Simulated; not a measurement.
## Nudged elastic band run: BClH4O

Input file:

```yaml
crystal:
  periodic: [false, false, false]
  atoms:
    - { symbol: B, position_ang: [0.020486, -0.064225, 0.129377] }
    - { symbol: Cl, position_ang: [-0.374502, 0.590242, 1.821218] }
    - { symbol: H, position_ang: [1.156699, 0.120384, -0.204265] }
    - { symbol: H, position_ang: [-0.85811, 0.103665, -0.668573] }
    - { symbol: O, position_ang: [-0.01903, -1.743062, 0.353008] }
    - { symbol: H, position_ang: [-0.880119, -2.026535, 0.63996] }
    - { symbol: H, position_ang: [0.604076, -2.010068, 1.019974] }
basis:
  gaussian: { orbitals: def2-SVP }
hamiltonian:
  xc: hf
neb:
  order_check: false
  images: 7
  f_tol: 0.03
  max_iterations: 60
  final_atoms:
    - { symbol: B, position_ang: [-0.0723762, -0.37587107, -0.73646657] }
    - { symbol: Cl, position_ang: [0.67489686, -0.66809032, 3.48737668] }
    - { symbol: H, position_ang: [0.6576842, 0.54884122, -0.523953] }
    - { symbol: H, position_ang: [-0.51024426, -0.60313626, -1.8321081] }
    - { symbol: O, position_ang: [-0.39583109, -1.16890867, 0.30344557] }
    - { symbol: H, position_ang: [-0.97368147, -1.88870011, 0.09854208] }
    - { symbol: H, position_ang: [0.26905197, -0.87373379, 2.29386234] }
  initial_path:
    images:
      - { positions_ang: [[0.020486, -0.064225, 0.129377], [-0.374502, 0.590242, 1.821218], [1.156699, 0.120384, -0.204265], [-0.85811, 0.103665, -0.668573], [-0.01903, -1.743062, 0.353008], [-0.880119, -2.026535, 0.63996], [0.604076, -2.010068, 1.019974]] }
      - { positions_ang: [[0.02853004, -0.0533604, 0.09114158], [-0.28275312, 0.45797398, 1.91193752], [1.14185449, 0.06523818, -0.3001426], [-0.88348203, 0.08138535, -0.66345335], [-0.00991825, -1.71287786, 0.40842784], [-0.7961822, -2.06941018, 0.47094261], [0.45145107, -1.79854807, 1.17184539]] }
      - { positions_ang: [[0.03657408, -0.04249581, 0.05290616], [-0.19100424, 0.32570597, 2.00265705], [1.12700997, 0.01009235, -0.3960202], [-0.90885406, 0.05910569, -0.6583337], [-0.00080649, -1.68269371, 0.46384767], [-0.7122454, -2.11228536, 0.30192523], [0.29882614, -1.58702813, 1.32371679]] }
      - { positions_ang: [[0.04461812, -0.03163121, 0.01467074], [-0.09925535, 0.19343795, 2.09337657], [1.11216546, -0.04505347, -0.4918978], [-0.93422609, 0.03682604, -0.65321404], [0.00830526, -1.65250957, 0.51926751], [-0.6283086, -2.15516053, 0.13290784], [0.14620121, -1.3755082, 1.47558818]] }
      - { positions_ang: [[0.05266216, -0.02076662, -0.02356469], [-0.00750647, 0.06116993, 2.1840961], [1.09732094, -0.1001993, -0.5877754], [-0.95959813, 0.01454638, -0.64809439], [0.01741701, -1.62232542, 0.57468735], [-0.5443718, -2.19803571, -0.03610955], [-0.00642372, -1.16398827, 1.62745958]] }
      - { positions_ang: [[0.02140257, -0.10954273, -0.20179016], [0.16309436, -0.12114513, 2.50991624], [0.98741176, 0.06206083, -0.5718198], [-0.84725966, -0.13987428, -0.94409782], [-0.08589501, -1.50897124, 0.5068769], [-0.65169922, -2.12070181, -0.00244664], [0.0624452, -1.09142465, 1.79406027]] }
      - { positions_ang: [[-0.00985702, -0.19831884, -0.38001563], [0.33369519, -0.30346019, 2.83573639], [0.87750257, 0.22432096, -0.5558642], [-0.7349212, -0.29429494, -1.24010125], [-0.18920704, -1.39561705, 0.43906646], [-0.75902663, -2.04336791, 0.03121627], [0.13131413, -1.01886103, 1.96066096]] }
      - { positions_ang: [[-0.04111661, -0.28709495, -0.5582411], [0.50429602, -0.48577525, 3.16155654], [0.76759339, 0.38658109, -0.5399086], [-0.62258273, -0.4487156, -1.53610468], [-0.29251907, -1.28226286, 0.37125602], [-0.86635405, -1.96603401, 0.06487917], [0.20018305, -0.94629741, 2.12726165]] }
      - { positions_ang: [[-0.0723762, -0.37587107, -0.73646657], [0.67489686, -0.66809032, 3.48737668], [0.6576842, 0.54884122, -0.523953], [-0.51024426, -0.60313626, -1.8321081], [-0.39583109, -1.16890867, 0.30344557], [-0.97368147, -1.88870011, 0.09854208], [0.26905197, -0.87373379, 2.29386234]] }
```

Launched with:

```bash
$ dft run input.yaml --threads 1 --pin off --max-ram 2048MiB --backend cpu --events-out ev --progress --plain --runs-dir out
```

Output, in part (warnings, iteration lines, the closing report on the highest movable image, with atoms numbered from 0):

```
NEB end point (image 0): max|allowed force component| = 8.647e-3 eV/Å (the criterion of neb.relax_end_points is 1.000e-2)
NEB end point (image 8): max|allowed force component| = 1.872e-2 eV/Å (the criterion of neb.relax_end_points is 1.000e-2)
NEB iter   1: max|band force component| = 8.234e0 eV/Å  barrier→ = 3.1157 eV  barrier← = 3.4469 eV  Δτ_max = 0.1973 Å  (298 SCF iters)
NEB iter   2: max|band force component| = 3.909e0 eV/Å  barrier→ = 1.8171 eV  barrier← = 2.1483 eV  Δτ_max = 0.1984 Å  (222 SCF iters)
NEB iter   3: max|band force component| = 2.453e0 eV/Å  barrier→ = 1.2266 eV  barrier← = 1.5578 eV  Δτ_max = 0.2000 Å  (232 SCF iters)
NEB iter   4: max|band force component| = 2.464e0 eV/Å  barrier→ = 1.2918 eV  barrier← = 1.6230 eV  Δτ_max = 0.1017 Å  (222 SCF iters)
NEB iter   5: max|band force component| = 1.468e0 eV/Å  barrier→ = 1.2376 eV  barrier← = 1.5688 eV  Δτ_max = 0.0958 Å  (228 SCF iters)
NEB iter   6: max|band force component| = 7.505e-1 eV/Å  barrier→ = 1.1769 eV  barrier← = 1.5082 eV  Δτ_max = 0.1214 Å  (230 SCF iters)
NEB iter   7: max|band force component| = 6.297e-1 eV/Å  barrier→ = 1.1683 eV  barrier← = 1.4996 eV  Δτ_max = 0.0637 Å  (226 SCF iters)
NEB iter   8: max|band force component| = 7.430e-1 eV/Å  barrier→ = 1.1322 eV  barrier← = 1.4634 eV  Δτ_max = 0.0319 Å  (236 SCF iters)
NEB iter   9: max|band force component| = 7.260e-1 eV/Å  barrier→ = 1.0871 eV  barrier← = 1.4183 eV  Δτ_max = 0.0319 Å  (223 SCF iters)
NEB iter  10: max|band force component| = 7.323e-1 eV/Å  barrier→ = 1.0329 eV  barrier← = 1.3641 eV  Δτ_max = 0.0636 Å  (215 SCF iters)
NEB iter  11: max|band force component| = 9.253e-1 eV/Å  barrier→ = 0.8889 eV  barrier← = 1.2201 eV  Δτ_max = 0.1295 Å  (213 SCF iters)
NEB iter  12: max|band force component| = 9.087e-1 eV/Å  barrier→ = 0.6925 eV  barrier← = 1.0237 eV  Δτ_max = 0.0644 Å  (226 SCF iters)
NEB iter  13: max|band force component| = 5.733e-1 eV/Å  barrier→ = 0.5872 eV  barrier← = 0.9184 eV  Δτ_max = 0.0638 Å  (231 SCF iters)
NEB iter  14: max|band force component| = 1.306e0 eV/Å  barrier→ = 0.6528 eV  barrier← = 0.9840 eV  CI = image 3  Δτ_max = 0.0637 Å  (213 SCF iters)
NEB iter  15: max|band force component| = 1.327e0 eV/Å  barrier→ = 0.6334 eV  barrier← = 0.9646 eV  CI = image 3  Δτ_max = 0.1271 Å  (224 SCF iters)
NEB iter  16: max|band force component| = 1.345e0 eV/Å  barrier→ = 0.7612 eV  barrier← = 1.0924 eV  CI = image 3  Δτ_max = 0.1609 Å  (221 SCF iters)
NEB iter  17: max|band force component| = 2.988e0 eV/Å  barrier→ = 1.2945 eV  barrier← = 1.6257 eV  CI = image 3  Δτ_max = 0.0806 Å  (229 SCF iters)
NEB iter  18: max|band force component| = 2.543e0 eV/Å  barrier→ = 1.2941 eV  barrier← = 1.6253 eV  CI = image 3  Δτ_max = 0.1597 Å  (233 SCF iters)
NEB iter  19: max|band force component| = 4.729e-1 eV/Å  barrier→ = 1.1047 eV  barrier← = 1.4359 eV  CI = image 3  Δτ_max = 0.2000 Å  (227 SCF iters)
NEB iter  20: max|band force component| = 2.243e0 eV/Å  barrier→ = 1.1074 eV  barrier← = 1.4386 eV  CI = image 3  Δτ_max = 0.1001 Å  (230 SCF iters)
NEB iter  21: max|band force component| = 7.197e-1 eV/Å  barrier→ = 1.1074 eV  barrier← = 1.4386 eV  CI = image 3  Δτ_max = 0.1088 Å  (230 SCF iters)
NEB iter  22: max|band force component| = 3.890e-1 eV/Å  barrier→ = 1.1068 eV  barrier← = 1.4380 eV  CI = image 3  Δτ_max = 0.0508 Å  (216 SCF iters)
NEB iter  23: max|band force component| = 9.819e-2 eV/Å  barrier→ = 1.1066 eV  barrier← = 1.4378 eV  CI = image 3  Δτ_max = 0.0262 Å  (205 SCF iters)
NEB iter  24: max|band force component| = 4.920e-2 eV/Å  barrier→ = 1.1065 eV  barrier← = 1.4377 eV  CI = image 3  Δτ_max = 0.0085 Å  (201 SCF iters)
NEB iter  25: max|band force component| = 2.288e-2 eV/Å  barrier→ = 1.1065 eV  barrier← = 1.4377 eV  CI = image 3  Δτ_max = 0.0000 Å  (421 SCF iters)
Total energy: -15269.45127619 eV, -561.1419843943 hartree
Atom 0 at     0.070033    -0.319487    -0.170348 Å, force     0.004123     0.014994    -0.002536 eV/Å
Atom 1 at    -0.062640     0.169198     2.224332 Å, force     0.002932    -0.001440    -0.002478 eV/Å
Atom 2 at     1.135231     0.137612    -0.411664 Å, force    -0.001230    -0.000458     0.000333 eV/Å
Atom 3 at    -0.957972     0.033085    -0.654239 Å, force     0.000611    -0.004614     0.001517 eV/Å
Atom 4 at     0.090634    -1.683641     0.383436 Å, force    -0.010211    -0.007766     0.004668 eV/Å
Atom 5 at    -0.732332    -2.146472     0.280648 Å, force     0.004487    -0.003814    -0.003671 eV/Å
Atom 6 at     0.106546    -1.219893     1.438534 Å, force    -0.000711     0.003098     0.002168 eV/Å
Dipole moment:    -0.260350    -0.683795    -0.573522 e Å
```

The forces met the threshold. A vibrational analysis at the climbing image gives one clearly imaginary mode, 1360i cm⁻¹: a first-order saddle point. The orbitals stay closed-shell, which can raise the energy where a bond breaks towards radicals; this wasn't checked here.

Final band (atoms are numbered from 1 in the order of the input):

```
image  path coordinate (Å)  energy (eV)  B1–Cl2 (Å)  O5–H7 (Å)  Cl2–H7 (Å)
    0                 0.00         0.00        1.86       0.95        2.89
    1                 0.55         0.02        1.86       0.95        2.62
    2                 1.10         0.33        1.99       0.97        2.02
    3                 1.65         1.11        2.45       1.15        1.60
    4                 2.31        -0.02        2.92       1.86        1.29
    5                 2.97        -0.26        3.47       2.27        1.27
    6                 3.63        -0.30        3.85       2.22        1.28
    7                 4.29        -0.32        4.13       2.12        1.28
    8                 4.95        -0.33        4.30       2.12        1.28
```

The run took 110 s on 1 thread of Arm Neoverse V1, on a shared host, peak memory 0.12 GiB.
